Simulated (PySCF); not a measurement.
**NH3: NMR shifts at several levels of theory**

Aim: compute the NMR shifts of NH3 (`N`) at several levels, and see how far they spread and what each costs.

Programs: PySCF 2.14.0, with density-fitted response routines of our own. Each step states its level of theory. These are calculated values for one molecule in the gas phase, unless marked as measured. Atoms are numbered from 0 throughout.

### Step 1. The starting structure

4 atoms, charge 0, multiplicity 1; geometry from: GFN2-xTB.

Bonds of the start (Å): N0–H1 1.01, N0–H2 1.01, N0–H3 1.01.

### Step 2. Nuclear shieldings: mPW1PW91/ANO-RCC-VDZP

Job settings and geometry (Å):

```
{"job": {"kind": "nmr", "xc": "mPW1PW91", "basis": "ANO-RCC-VDZP", "pop": false}, "charge": 0, "multiplicity": 1}
N      0.005567     0.002694     0.269341
H      0.924501    -0.196064    -0.106804
H     -0.630350    -0.700539    -0.086466
H     -0.289484     0.898682    -0.098925
```

With the program's defaults for keys left out, this is: GIAO mPW1PW91/ANO-RCC-VDZP NMR shielding, non-relativistic, gas phase.

Run with:

```sh
OMP_NUM_THREADS=1 python probes_run.py task.json out
```

The driver reads the jobs from task.json and runs them one after another.

Output:

```text
coarse grid: 2928 points
cycle   1  E = -56.5343774408  dE = -8.429e-02  |g| = 3.778e-01  |ddm| = 2.388e+00
cycle   2  E = -56.5171401937  dE =  1.724e-02  |g| = 4.710e-01  |ddm| = 6.189e-01
cycle   3  E = -56.5657032542  dE = -4.856e-02  |g| = 1.602e-02  |ddm| = 3.282e-01
cycle   4  E = -56.5657609795  dE = -5.773e-05  |g| = 1.797e-03  |ddm| = 1.135e-02
cycle   5  E = -56.5657616546  dE = -6.751e-07  |g| = 2.490e-04  |ddm| = 1.878e-03
final grid: 27112 points
cycle   6  E = -56.5625304186  dE = -7.690e-06  |g| = 4.047e-03  |ddm| = 1.590e-02
cycle   7  E = -56.5625281872  dE =  2.231e-06  |g| = 5.255e-03  |ddm| = 5.600e-03
cycle   8  E = -56.5625340478  dE = -5.861e-06  |g| = 8.750e-05  |ddm| = 3.322e-03
cycle   9  E = -56.5625340496  dE = -1.864e-09  |g| = 2.391e-05  |ddm| = 6.600e-05
cycle  10  E = -56.5625340498  dE = -1.665e-10  |g| = 1.448e-06  |ddm| = 3.590e-05
converged SCF energy = -56.5625340498

GIAO shielding tensors (ppm)
atom      isotropic    diamagn.    paramagn.     s11        s22        s33       span
  0 N      273.028     305.317     -32.289    233.624    292.723    292.735     59.111
  1 H       32.118      31.088       1.030     26.321     27.223     42.809     16.488
  2 H       32.114      31.089       1.026     26.319     27.220     42.804     16.485
  3 H       32.115      31.087       1.028     26.320     27.220     42.805     16.486
```

Wall time 0.76 s (1 thread of Intel Xeon at 2.30GHz, shared host).

The references, computed at this level on geometries of the same kind, shield at (ppm): 1H TMS 31.81, 15N NH3 273.0. Their shielding less the atom's gives the shift. The references are single molecules in the gas phase, so shifts against H2O, NH3, PH3, H3PO4 or CFCl3 are not on the usual liquid scales and can be off by tens of ppm. This molecule is itself the reference for 15N, where its shift is zero by definition. Atoms listed in one row are averaged.

```
     atoms             environment  σ (ppm)  δ (ppm)
H1, H2, H3  hydrogen on a nitrogen    32.12    -0.30
        N0  nitrogen bonded to 3 H    273.0      0.0
```

### Step 3. Nuclear shieldings: WP04/ANO-RCC-VDZP

Job settings and geometry (Å):

```
{"job": {"kind": "nmr", "xc": "WP04", "basis": "ANO-RCC-VDZP", "pop": false}, "charge": 0, "multiplicity": 1}
N      0.005567     0.002694     0.269341
H      0.924501    -0.196064    -0.106804
H     -0.630350    -0.700539    -0.086466
H     -0.289484     0.898682    -0.098925
```

Method: GIAO WP04/ANO-RCC-VDZP NMR shielding, non-relativistic, gas phase.

Output:

```text
coarse grid: 2928 points
cycle   1  E = -57.8674096201  dE = -4.531e-02  |g| = 5.929e-01  |ddm| = 2.445e+00
cycle   2  E = -57.7845738131  dE =  8.284e-02  |g| = 8.341e-01  |ddm| = 9.982e-01
cycle   3  E = -57.9434125790  dE = -1.588e-01  |g| = 1.830e-02  |ddm| = 6.061e-01
cycle   4  E = -57.9434939536  dE = -8.137e-05  |g| = 3.658e-03  |ddm| = 1.467e-02
cycle   5  E = -57.9434969115  dE = -2.958e-06  |g| = 4.689e-04  |ddm| = 3.615e-03
final grid: 27112 points
cycle   6  E = -57.9397882691  dE = -1.138e-05  |g| = 5.441e-03  |ddm| = 1.803e-02
cycle   7  E = -57.9397811097  dE =  7.159e-06  |g| = 7.989e-03  |ddm| = 8.147e-03
cycle   8  E = -57.9397948149  dE = -1.371e-05  |g| = 1.276e-04  |ddm| = 5.012e-03
cycle   9  E = -57.9397948184  dE = -3.461e-09  |g| = 2.896e-05  |ddm| = 1.058e-04
cycle  10  E = -57.9397948186  dE = -1.978e-10  |g| = 8.432e-07  |ddm| = 3.353e-05
converged SCF energy = -57.9397948186

GIAO shielding tensors (ppm)
atom      isotropic    diamagn.    paramagn.     s11        s22        s33       span
  0 N      256.044     304.972     -48.928    220.565    273.777    273.790     53.225
  1 H       32.074      31.365       0.709     26.624     27.801     41.796     15.171
  2 H       32.071      31.367       0.704     26.623     27.798     41.791     15.168
  3 H       32.071      31.365       0.707     26.623     27.798     41.792     15.169
```

Run time: 0.45 s. Hardware: 1 thread of Intel Xeon at 2.30GHz, shared host.

This run: δ N0 0.0, H1 0.01 ppm (means over like atoms).

### Step 4. Shielding tensors: B97-2/ANO-RCC-VDZP

Job settings and geometry (Å):

```
{"job": {"kind": "nmr", "xc": "B97-2", "basis": "ANO-RCC-VDZP", "pop": false}, "charge": 0, "multiplicity": 1}
N      0.005567     0.002694     0.269341
H      0.924501    -0.196064    -0.106804
H     -0.630350    -0.700539    -0.086466
H     -0.289484     0.898682    -0.098925
```

Level: GIAO B97-2/ANO-RCC-VDZP NMR shielding, non-relativistic, gas phase.

Output:

```text
coarse grid: 2928 points
cycle   1  E = -56.5291116211  dE = -8.207e-02  |g| = 3.833e-01  |ddm| = 2.392e+00
cycle   2  E = -56.5081366900  dE =  2.097e-02  |g| = 4.919e-01  |ddm| = 6.462e-01
cycle   3  E = -56.5614816760  dE = -5.334e-02  |g| = 1.543e-02  |ddm| = 3.502e-01
cycle   4  E = -56.5615358674  dE = -5.419e-05  |g| = 1.911e-03  |ddm| = 1.140e-02
cycle   5  E = -56.5615366214  dE = -7.540e-07  |g| = 2.747e-04  |ddm| = 1.932e-03
final grid: 27112 points
cycle   6  E = -56.5572685455  dE = -1.084e-05  |g| = 9.266e-04  |ddm| = 1.434e-02
cycle   7  E = -56.5572685694  dE = -2.391e-08  |g| = 1.003e-03  |ddm| = 1.255e-03
cycle   8  E = -56.5572687788  dE = -2.094e-07  |g| = 1.241e-04  |ddm| = 6.975e-04
cycle   9  E = -56.5572687825  dE = -3.620e-09  |g| = 2.805e-05  |ddm| = 9.959e-05
cycle  10  E = -56.5572687827  dE = -2.028e-10  |g| = 1.461e-06  |ddm| = 3.764e-05
converged SCF energy = -56.5572687827

GIAO shielding tensors (ppm)
atom      isotropic    diamagn.    paramagn.     s11        s22        s33       span
  0 N      271.509     304.927     -33.418    232.661    290.927    290.940     58.279
  1 H       32.169      31.161       1.008     26.416     27.346     42.745     16.329
  2 H       32.166      31.161       1.004     26.414     27.343     42.740     16.326
  3 H       32.166      31.160       1.007     26.415     27.343     42.741     16.326
```

Wall time 0.45 s (1 thread of Intel Xeon at 2.30GHz, shared host).

Key values: δ N0 0.0, H1 -0.29 ppm (means over like atoms).

### Step 5. NMR shieldings: BHandHLYP/ANO-RCC-VDZP

Job settings and geometry (Å):

```
{"job": {"kind": "nmr", "xc": "BHandHLYP", "basis": "ANO-RCC-VDZP", "pop": false}, "charge": 0, "multiplicity": 1}
N      0.005567     0.002694     0.269341
H      0.924501    -0.196064    -0.106804
H     -0.630350    -0.700539    -0.086466
H     -0.289484     0.898682    -0.098925
```

Method: GIAO BHandHLYP/ANO-RCC-VDZP NMR shielding, non-relativistic, gas phase.

Output:

```text
coarse grid: 2928 points
cycle   1  E = -56.5195917172  dE = -1.079e-01  |g| = 3.097e-01  |ddm| = 2.384e+00
cycle   2  E = -56.5238049649  dE = -4.213e-03  |g| = 2.830e-01  |ddm| = 4.399e-01
cycle   3  E = -56.5409746702  dE = -1.717e-02  |g| = 1.769e-02  |ddm| = 1.839e-01
cycle   4  E = -56.5410467916  dE = -7.212e-05  |g| = 2.380e-03  |ddm| = 1.234e-02
cycle   5  E = -56.5410486954  dE = -1.904e-06  |g| = 2.685e-04  |ddm| = 3.450e-03
final grid: 27112 points
cycle   6  E = -56.5396961868  dE = -3.357e-06  |g| = 1.950e-03  |ddm| = 8.594e-03
cycle   7  E = -56.5396962612  dE = -7.445e-08  |g| = 1.967e-03  |ddm| = 2.202e-03
cycle   8  E = -56.5396970761  dE = -8.148e-07  |g| = 5.898e-05  |ddm| = 1.185e-03
cycle   9  E = -56.5396970783  dE = -2.215e-09  |g| = 1.245e-05  |ddm| = 1.077e-04
cycle  10  E = -56.5396970784  dE = -1.036e-10  |g| = 2.989e-06  |ddm| = 3.084e-05
converged SCF energy = -56.5396970784

GIAO shielding tensors (ppm)
atom      isotropic    diamagn.    paramagn.     s11        s22        s33       span
  0 N      272.985     304.604     -31.619    234.167    292.386    292.400     58.232
  1 H       32.003      31.027       0.976     26.124     26.993     42.890     16.765
  2 H       31.999      31.028       0.972     26.122     26.990     42.885     16.762
  3 H       32.000      31.026       0.974     26.123     26.991     42.886     16.763
```

Run time: 0.42 s. Hardware: 1 thread of Intel Xeon at 2.30GHz, shared host.

This run: δ N0 0.0, H1 -0.06 ppm (means over like atoms).

### Step 6. Nuclear shieldings: CAM-B3LYP/ANO-RCC-VDZP

Job settings and geometry (Å):

```
{"job": {"kind": "nmr", "xc": "CAM-B3LYP", "basis": "ANO-RCC-VDZP", "pop": false}, "charge": 0, "multiplicity": 1}
N      0.005567     0.002694     0.269341
H      0.924501    -0.196064    -0.106804
H     -0.630350    -0.700539    -0.086466
H     -0.289484     0.898682    -0.098925
```

With the program's defaults for keys left out, this is: GIAO CAM-B3LYP/ANO-RCC-VDZP NMR shielding, non-relativistic, gas phase.

Output:

```text
coarse grid: 2928 points
cycle   1  E = -56.5233876915  dE = -1.022e-01  |g| = 3.469e-01  |ddm| = 2.401e+00
cycle   2  E = -56.5237554504  dE = -3.678e-04  |g| = 3.544e-01  |ddm| = 5.011e-01
cycle   3  E = -56.5502479093  dE = -2.649e-02  |g| = 1.803e-02  |ddm| = 2.228e-01
cycle   4  E = -56.5503195038  dE = -7.159e-05  |g| = 2.504e-03  |ddm| = 1.233e-02
cycle   5  E = -56.5503213338  dE = -1.830e-06  |g| = 3.157e-04  |ddm| = 3.101e-03
final grid: 27112 points
cycle   6  E = -56.5485808544  dE = -5.769e-06  |g| = 2.742e-03  |ddm| = 1.152e-02
cycle   7  E = -56.5485806558  dE =  1.986e-07  |g| = 3.009e-03  |ddm| = 3.144e-03
cycle   8  E = -56.5485825302  dE = -1.874e-06  |g| = 6.235e-05  |ddm| = 1.771e-03
cycle   9  E = -56.5485825323  dE = -2.083e-09  |g| = 1.560e-05  |ddm| = 1.049e-04
cycle  10  E = -56.5485825325  dE = -1.491e-10  |g| = 3.715e-06  |ddm| = 3.805e-05
converged SCF energy = -56.5485825325

GIAO shielding tensors (ppm)
atom      isotropic    diamagn.    paramagn.     s11        s22        s33       span
  0 N      276.460     304.136     -27.676    233.862    297.752    297.765     63.903
  1 H       32.103      30.999       1.104     26.177     27.107     43.024     16.846
  2 H       32.099      30.999       1.100     26.175     27.104     43.018     16.843
  3 H       32.100      30.998       1.102     26.176     27.105     43.020     16.844
```

Wall time 0.66 s (1 thread of Intel Xeon at 2.30GHz, shared host).

This run: δ N0 0.0, H1 -0.28 ppm (means over like atoms).

### Step 7. NMR shieldings: wB97X-D/ANO-RCC-VDZP

Job settings and geometry (Å):

```
{"job": {"kind": "nmr", "xc": "wB97X-D", "basis": "ANO-RCC-VDZP", "pop": false}, "charge": 0, "multiplicity": 1}
N      0.005567     0.002694     0.269341
H      0.924501    -0.196064    -0.106804
H     -0.630350    -0.700539    -0.086466
H     -0.289484     0.898682    -0.098925
```

With the program's defaults for keys left out, this is: GIAO wB97X-D/ANO-RCC-VDZP NMR shielding, non-relativistic, gas phase.

Output:

```text
coarse grid: 2928 points
cycle   1  E = -56.5357720416  dE = -1.165e-01  |g| = 3.358e-01  |ddm| = 2.395e+00
cycle   2  E = -56.5427705852  dE = -6.999e-03  |g| = 3.013e-01  |ddm| = 4.218e-01
cycle   3  E = -56.5616937878  dE = -1.892e-02  |g| = 1.754e-02  |ddm| = 1.786e-01
cycle   4  E = -56.5617664745  dE = -7.269e-05  |g| = 3.165e-03  |ddm| = 1.158e-02
cycle   5  E = -56.5617701720  dE = -3.698e-06  |g| = 2.936e-04  |ddm| = 4.298e-03
final grid: 27112 points
cycle   6  E = -56.5596635085  dE = -1.639e-05  |g| = 4.744e-03  |ddm| = 1.156e-02
cycle   7  E = -56.5596643488  dE = -8.403e-07  |g| = 4.701e-03  |ddm| = 5.422e-03
cycle   8  E = -56.5596688685  dE = -4.520e-06  |g| = 1.853e-04  |ddm| = 2.580e-03
cycle   9  E = -56.5596689005  dE = -3.198e-08  |g| = 4.425e-05  |ddm| = 5.274e-04
cycle  10  E = -56.5596689033  dE = -2.832e-09  |g| = 1.499e-05  |ddm| = 2.133e-04
cycle  11  E = -56.5596689036  dE = -3.165e-10  |g| = 1.506e-06  |ddm| = 9.329e-05
converged SCF energy = -56.5596689036

GIAO shielding tensors (ppm)
atom      isotropic    diamagn.    paramagn.     s11        s22        s33       span
  0 N      271.946     305.737     -33.791    233.824    291.003    291.011     57.187
  1 H       32.118      31.126       0.992     26.342     27.301     42.710     16.368
  2 H       32.115      31.129       0.986     26.341     27.299     42.706     16.366
  3 H       32.116      31.126       0.990     26.341     27.299     42.707     16.366
```

Run time: 0.62 s. Hardware: 1 thread of Intel Xeon at 2.30GHz, shared host.

In short: δ N0 0.0, H1 -0.23 ppm (means over like atoms).

[end of part 1 of 2]
